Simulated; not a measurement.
The input, for the program:

```yaml
crystal:
  periodic: [false, false, false]
  atoms:
    - {symbol: B, position_ang: [0.000000, 0.000000, 0.031273]}
    - {symbol: H, position_ang: [0.000000, 0.000000, -1.241727]}
    - {symbol: H, position_ang: [0.000000, 0.000000, 1.210454]}
basis:
  gaussian: {orbitals: cc-pVDZ}
total_charge: 1
magnetization: {spin_polarized: false}
hamiltonian: {pseudopotentials: {relativity: scalar}}
correlation: {method: ccsd, electrons: outside_noble_gas}
scf: {omitted_lower_state_checks: [cluster_reference]}
```

```sh
$ dft run in.yaml --threads 1 --pin off --events-out ev --progress --plain --max-ram 2393MiB
```

(1) Roughly how long does this take on 1 thread of Arm Neoverse V2, shared host, and how much host memory?

```
these checks for a lower state are left out or cut short: cluster_reference
221 factors; integrals over basis functions are off by at most 6.7e-4 eV
mean field evaluation 1: about -692.8735 eV, gradient 7.6e0 eV
mean field evaluation 2: about -692.8729 eV, gradient 7.6e0 eV
mean field evaluation 4: about -693.1819 eV, gradient 1.7e-1 eV
mean field evaluation 8: about -693.1821 eV, gradient 3.1e-6 eV
mean field -693.18208076 eV, -25.4739716124 hartree, gradient 3.1e-6 eV, S^2 0.000000; 0 other end points of the search recorded, 0 dependent functions left out
1 core orbitals not correlated: weight in the atoms' cores, before any rotation towards them, 1.000 or more for the frozen orbitals, at most 0.000 for the correlated occupied ones
reference -693.18208076 eV, -25.4739716124 hartree; 2, 2 occupied and 21, 21 virtual orbitals, 221 factors
second order -1.52514643 eV of doubles, -0.00000000 eV of singles
cycle   1  -1.87965242 eV  change   -3.5e-1 eV  update   4.2e-2
cycle   2  -2.02394003 eV  change   -1.4e-1 eV  update   1.5e-2
cycle   3  -2.02597620 eV  change   -2.0e-3 eV  update   2.8e-3
cycle   4  -2.02648005 eV  change   -5.0e-4 eV  update   8.1e-4
cycle   5  -2.02640664 eV  change    7.3e-5 eV  update   2.2e-4
cycle   6  -2.02640582 eV  change    8.3e-7 eV  update   3.9e-5
cycle   7  -2.02642552 eV  change   -2.0e-5 eV  update   8.1e-6
cycle   8  -2.02642045 eV  change    5.1e-6 eV  update   2.0e-6
cycle   9  -2.02642069 eV  change   -2.4e-7 eV  update   4.5e-7
Total energy: -695.20850145 eV, -25.5484411991 hartree
Relativity: scalar
Checks for a lower state left out: cluster_reference
```

Results:

(1) 0.12 s wall and 0.06 GiB.
